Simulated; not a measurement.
A nudged elastic band was laid between two geometries of BH$_{6}$N (8 atoms, charge 0, multiplicity 1).

Level of theory: RKS r2SCAN-D4/def2-SVP.

```
movable images  : 7
climbing image  : yes
spring          : 5.0 eV/Å²
optimiser       : quadratic models (default)
start path      : through a guess of the saddle point
force threshold : 0.05 eV/Å
iteration limit : 60
end points      : relaxed
```

Image 0:

```xyz
8
Properties=species:S:1:pos:R:3
B 0.039 -0.125 0.161
H 0.252 0.637 1.095
H 0.938 -0.138 -0.669
H -1.074 0.009 -0.330
N 0.040 -1.631 0.823
H -0.141 -2.348 0.118
H 0.940 -1.847 1.257
H -0.678 -1.721 1.544
```

Image 8:

```xyz
8
Properties=species:S:1:pos:R:3
B 0.150 -0.595 -0.858
H -0.436 -0.341 3.449
H 1.154 0.009 -1.155
H -0.906 -0.398 -1.414
N 0.210 -1.546 0.157
H -0.589 -2.093 0.457
H 1.060 -1.772 0.661
H -0.328 -0.427 2.702
```

Problem. Which bonds break or form, and what moves?

Solution. Bonds broken: B1–H2, N5–H8. Bonds formed: H2–H8. BH6N becomes BH4N + H2.

Problem. What energy profile does the band end with?

Solution. It converged. The highest image is number 3 of 0 to 8, 1.58 eV above the first end and 1.49 eV above the last; the last end lies 0.09 eV above the first. A vibrational analysis at the climbing image gives one clearly imaginary mode, 1249i cm⁻¹: a first-order saddle point. The orbitals stay closed-shell, which can raise the energy where a bond breaks towards radicals; this wasn't checked here.

| image | path coordinate (Å) | energy (eV) | B1–H2 (Å) | N5–H8 (Å) | H2–H8 (Å) |
| --- | --- | --- | --- | --- | --- |
| 0 | 0.00 | 0.00 | 1.22 | 1.02 | 2.57 |
| 1 | 0.74 | 0.07 | 1.22 | 1.02 | 2.37 |
| 2 | 1.49 | 0.39 | 1.24 | 1.02 | 1.81 |
| 3 | 2.23 | 1.58 | 1.38 | 1.41 | 0.99 |
| 4 | 3.03 | 0.50 | 2.10 | 2.18 | 0.76 |
| 5 | 3.83 | 0.15 | 2.85 | 2.72 | 0.76 |
| 6 | 4.62 | 0.10 | 3.58 | 2.96 | 0.76 |
| 7 | 5.42 | 0.09 | 4.00 | 2.89 | 0.76 |
| 8 | 6.22 | 0.09 | 4.35 | 2.83 | 0.76 |

Problem. What is the geometry of the highest image?

Solution. 
```xyz
8
Properties=species:S:1:pos:R:3
B 0.016 -0.361 0.102
H -0.274 0.339 1.260
H 1.064 0.141 -0.239
H -0.978 -0.178 -0.562
N 0.146 -1.796 0.732
H -0.580 -2.468 0.508
H 1.068 -2.218 0.742
H -0.147 -0.624 1.455
```

Problem. What are the harmonic wavenumbers there?

Solution. 1249i, 330, 550, 727, 900, 1051, 1053, 1089, 1154, 1235, 1285, 1539, 2094, 2161, 2534, 2626, 3579, 3693 cm⁻¹.

Run time: 2.9 min on 1 thread of Arm Neoverse V2 (shared host), peak memory 0.11 GiB.
